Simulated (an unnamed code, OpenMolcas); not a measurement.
How methods differ on [CF3]− (SMILES F[C-](F)F)

The species is [CF3]− (4 atoms), meant as a singlet with charge -1. As SMILES, `F[C-](F)F`. The shape is that of a PBE0-D4/def2-TZVPD optimisation.

Quantity: the vertical detachment energy (to the doublet neutral), in eV. The values are calculated.

```tsv
level	kind	program	value (eV)	less CCSD(T)/cc-pVTZ	CPU time (all runs)
HF/cc-pVTZ	Hartree–Fock	unnamed code	1.71	-0.69	8.2 s
revPBE/cc-pVTZ	GGA	unnamed code	1.97	-0.43	12 s
M06-L/cc-pVTZ	meta-GGA	OpenMolcas	2.24	-0.16	-
r2SCAN0/cc-pVTZ	hybrid meta-GGA	unnamed code	2.31	-0.09	28 s
CAM-B3LYP/cc-pVTZ	range-separated hybrid	unnamed code	2.52	+0.12	18 s
B2PLYP/cc-pVTZ	double hybrid	unnamed code	2.36	-0.04	22 s
RPA@PBE0/cc-pVTZ	RPA	unnamed code	2.51	+0.11	29 s
CCSD(T)/cc-pVTZ	coupled cluster or CI	unnamed code	2.40	0.00	5.4 min
FCI/STO-3G	full CI, core frozen	unnamed code	-4.52	-6.92	7.1 s
```

Differences are taken from CCSD(T)/cc-pVTZ for orientation; it has basis-set and higher-order errors of its own. Where it was recorded, the anion's HOMO is positive in revPBE/cc-pVTZ, M06-L/cc-pVTZ, r2SCAN0/cc-pVTZ: a fault of the level (basis or self-interaction), which says nothing on whether the real anion is bound. Sets without diffuse functions describe the anion poorly. The values span -4.52 to 2.52 eV. High-level rows in very small sets aren't better than simpler rows in larger ones. CPU times are rough (shared hosts, several kinds of processor).

Hardware for the timed runs behind this: one thread of Arm Neoverse V1. The machines were shared with other jobs. The unnamed code was a development build.
